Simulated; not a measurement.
# CH3ClSi: rigid scan of one bond length

How does the energy of CH3ClSi change as one bond is stretched? A script is to give a rigid scan of one bond length; the system is CH3ClSi. SMILES: [SiH3][C]Cl.

Computed with an electronic-structure code, driven from Python. Level of theory: PBE/def2-SVP.

## (1) The structure

Bond lengths: Si1–C2 1.867 Å, C2–Cl3 1.778 Å, Si1–H4 1.471 Å, Si1–H5 1.470 Å, Si1–H6 1.471 Å. Angles: Si1–C2–Cl3 109.5°, C2–Si1–H4 109.5°, C2–Si1–H5 109.4°, C2–Si1–H6 109.5°, H4–Si1–H5 109.5°, H4–Si1–H6 109.5°, H5–Si1–H6 109.5°.

The script reads ch3clsi.xyz:

```xyz
6

Si   -0.55090    0.00670   -0.03010
C     1.06120   -0.91600   -0.21800
Cl    2.41340    0.16340    0.19100
H    -0.69470    0.46590    1.35950
H    -1.66840   -0.88700   -0.36860
H    -0.56070    1.16690   -0.93370
```

## (2) The script

scan_ch3clsi.py reads:

```python
"""Stretching a bond of CH3ClSi, the rest held rigid."""

import dft as az
import numpy as np

geometry = az.Crystal.molecule_from_extxyz("ch3clsi.xyz")

symbols = [site.symbol for site in geometry.cartesian_sites]
start = np.array([site.position_ang for site in geometry.cartesian_sites])
axis = (start[4] - start[0]) / np.linalg.norm(start[4] - start[0])
moving = [4]
lengths, energies = [1.25, 1.35, 1.47, 1.62, 1.84, 2.21, 2.65, 3.23], []
for length in lengths:
    xyz = start.copy()
    xyz[moving] += (length - np.linalg.norm(start[4] - start[0])) * axis
    point = az.Crystal.molecule()
    for symbol, xyz in zip(symbols, xyz):
        point = point.atom(symbol, xyz.tolist())
    setup = (
        point.calculation()
        .basis(gaussian="def2-SVP")
        .functional("pbe")  # level of theory
        .spin("collinear", total=2)
        .accuracy("medium")
        .scf(lower_state_search="off")
    )
    data = setup.run(threads=1, pin="off").report
    energies.append(data["free_energy_ev"])
    print(f"r = {length:6.3f} A  E = {energies[-1]:.5f} eV  <S^2> = {abs(data['mean_field']['state']['spin_squared']):.3f}")

print("energy above the lowest point (eV):", [round(e - min(energies), 3) for e in energies])
```

## (3) The input behind the calls

The engine receives this input (first run):

```yaml
crystal:
  periodic: [false, false, false]
  atoms:
    - { symbol: Si, position_ang: [-0.5509, 0.0067, -0.0301] }
    - { symbol: C, position_ang: [1.0612, -0.916, -0.218] }
    - { symbol: Cl, position_ang: [2.4134, 0.1634, 0.191] }
    - { symbol: H, position_ang: [-0.6947, 0.4659, 1.3595] }
    - { symbol: H, position_ang: [-1.5008939566394828, -0.7530401333769178, -0.3178610329507515] }
    - { symbol: H, position_ang: [-0.5607, 1.1669, -0.9337] }
accuracy: medium
basis:
  gaussian:
    orbitals: def2-SVP
hamiltonian:
  xc: pbe
magnetization:
  spin_polarized: true
  initial_magnetization: 2.0
scf:
  lower_state_search: "off"
```

## (4) Launch

Command:

```bash
$ python scan_ch3clsi.py
```

What it wrote:

```text
r =  1.250 A  E = -21463.45607 eV  <S^2> = 2.005
r =  1.350 A  E = -21464.01097 eV  <S^2> = 2.005
r =  1.470 A  E = -21464.25337 eV  <S^2> = 2.005
r =  1.620 A  E = -21464.16449 eV  <S^2> = 2.005
r =  1.840 A  E = -21463.65023 eV  <S^2> = 2.005
r =  2.210 A  E = -21462.50819 eV  <S^2> = 2.006
r =  2.650 A  E = -21461.30491 eV  <S^2> = 2.037
r =  3.230 A  E = -21460.48107 eV  <S^2> = 2.765
energy above the lowest point (eV): [0.797, 0.242, 0.0, 0.089, 0.603, 1.745, 2.948, 3.772]
```

Wall time 11 s (1 thread of Arm Neoverse V1, shared host); peak memory 0.18 GiB.

## (5) What changed from run to run

The engine's inputs for some of the other runs:

Run 2, against run 1:

```diff
@@ -8 +8 @@
-    - { symbol: H, position_ang: [-1.5008939566394828, -0.7530401333769178, -0.3178610329507515] }
+    - { symbol: H, position_ang: [-1.5768934731706414, -0.8138193440470712, -0.3408819155868117] }
```

Run 7, against run 1:

```diff
@@ -8 +8 @@
-    - { symbol: H, position_ang: [-1.5008939566394828, -0.7530401333769178, -0.3178610329507515] }
+    - { symbol: H, position_ang: [-2.564887188075703, -1.6039490827590657, -0.6401533898555932] }
```

Run 8, against run 1:

```diff
@@ -8 +8 @@
-    - { symbol: H, position_ang: [-1.5008939566394828, -0.7530401333769178, -0.3178610329507515] }
+    - { symbol: H, position_ang: [-3.0056843839564236, -1.9564685046459556, -0.7736745091447419] }
```

Lines on the test bed's own set-up are left out of the output.

## (6) The engine's runs

The 8 runs, in the order started:

```csv
run,distance (Å),energy from run 3 (eV),<S²>,SCF cycles,CPU time (s)
1,1.25,0.7973,2.00,19,1.2
2,1.35,0.2424,2.00,19,1.1
3,1.47,0.0000,2.00,19,1.1
4,1.62,0.0889,2.00,19,1.1
5,1.84,0.6031,2.01,19,1.2
6,2.21,1.7452,2.01,25,1.4
7,2.65,2.9485,2.04,14,1.7
8,3.23,3.7723,2.76,25,1.2
```

## (7) Outcome

| quantity | value |
| --- | --- |
| runs compared | 8 |
| range of energy | 3.772 eV |
| lowest point, distance (Å) | 1.47 |

What this shows: The curve has its lowest point inside the range, at 1.47. The ends stand 0.797 and 3.77 eV above it. The distance scanned is the script's pair 0, 4. <S²> moves from 2.00 to 2.76: along the scan the mean field breaks spin symmetry. Caveats:
- The rest of the molecule is held rigid at a force-field or estimated start geometry, and the basis set is modest; single-reference methods fail as a bond breaks.
- The species is open-shell (spin multiplicity 3).
